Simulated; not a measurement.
Geometry (Å), basis aug-cc-pVDZ:
```xyz
5

N     -0.01175     0.81295     0.09531
N     -0.00018    -0.67602    -0.08700
H     -0.81513     1.06903    -0.49699
H     -0.03991    -1.09454     0.84806
H      0.93854    -0.93299    -0.40924
```

Output of a run of the program:

```
Functional definition: HF
integrals: 0.05 GiB planned
709 factors; integrals over basis functions are off by at most 1.1e-3 eV
mean field: 0.13 GiB planned
mean field evaluation 1: about -3006.6349 eV, gradient 1.9e1 eV
mean field evaluation 2: about -3006.6360 eV, gradient 1.9e1 eV
mean field evaluation 4: about -3007.7500 eV, gradient 3.2e0 eV
mean field evaluation 8: about -3007.7932 eV, gradient 1.5e-1 eV
mean field evaluation 16: about -3007.7852 eV, gradient 7.3e-1 eV
mean field evaluation 32: about -3000.7641 eV, gradient 1.4e-2 eV
mean field -3007.79351623 eV, -110.5343729658 hartree, gradient 2.3e-6 eV, S^2 0.000000; 0 other end points of the search recorded, 0 dependent functions left out
2 core orbitals not correlated
reference -3007.79351623 eV, -110.5343729658 hartree; 7, 7 occupied and 64, 64 virtual orbitals, 709 factors
densities: 0.24 GiB planned
second order -10.73446255 eV of doubles, -0.00000000 eV of singles
coupled cluster: 0.18 GiB planned
cycle   1  -10.78993645 eV  change   -5.5e-2 eV  update   9.5e-2
cycle   2  -11.08094995 eV  change   -2.9e-1 eV  update   2.9e-2
cycle   3  -11.18017043 eV  change   -9.9e-2 eV  update   1.8e-2
cycle   4  -11.17938048 eV  change    7.9e-4 eV  update   6.1e-3
cycle   5  -11.17525115 eV  change    4.1e-3 eV  update   4.1e-3
cycle   6  -11.17594470 eV  change   -6.9e-4 eV  update   2.3e-3
cycle   7  -11.17623851 eV  change   -2.9e-4 eV  update   1.5e-3
cycle   8  -11.17585500 eV  change    3.8e-4 eV  update   8.5e-4
cycle   9  -11.17599209 eV  change   -1.4e-4 eV  update   3.0e-4
cycle  10  -11.17619518 eV  change   -2.0e-4 eV  update   1.2e-4
cycle  11  -11.17609771 eV  change    9.7e-5 eV  update   5.7e-5
cycle  12  -11.17611393 eV  change   -1.6e-5 eV  update   3.1e-5
cycle  13  -11.17612127 eV  change   -7.3e-6 eV  update   1.5e-5
cycle  14  -11.17612372 eV  change   -2.5e-6 eV  update   8.8e-6
cycle  15  -11.17612954 eV  change   -5.8e-6 eV  update   4.0e-6
cycle  16  -11.17613028 eV  change   -7.4e-7 eV  update   1.7e-6
perturbative correction -0.42049292 eV, -0.0154528298 hartree
the calculation of the forces begins
Total energy: -3019.39013943 eV, -110.9605410080 hartree
Atom 0 at    -0.011746     0.812945     0.095312 Å, force     0.168261     0.186498     0.154906 eV/Å
Atom 1 at    -0.000182    -0.676017    -0.087001 Å, force    -0.159219    -0.242795    -0.155103 eV/Å
Atom 2 at    -0.815129     1.069031    -0.496991 Å, force    -0.190826     0.132083    -0.131533 eV/Å
Atom 3 at    -0.039913    -1.094537     0.848060 Å, force    -0.033700    -0.058464     0.225965 eV/Å
Atom 4 at     0.938542    -0.932990    -0.409243 Å, force     0.215484    -0.017323    -0.094234 eV/Å
Dipole moment:     0.077097    -0.648656    -0.023346 e Å
```

Question: Write an input that produces this run.

Answer: One answer among several that fit: 
Input:
```yaml
crystal:
  periodic: [false, false, false]
  atoms:
    - {symbol: N, position_ang: [-0.01174625, 0.81294535, 0.09531191]}
    - {symbol: N, position_ang: [-0.00018216, -0.67601727, -0.08700131]}
    - {symbol: H, position_ang: [-0.81512924, 1.06903052, -0.49699109]}
    - {symbol: H, position_ang: [-0.03991350, -1.09453720, 0.84805997]}
    - {symbol: H, position_ang: [0.93854167, -0.93298988, -0.40924308]}
basis:
  gaussian:
    orbitals: aug-cc-pVDZ
total_charge: -1
magnetization: {spin_polarized: false}
correlation: {method: ccsd_t, electrons: outside_noble_gas}
output: {forces: true}
```
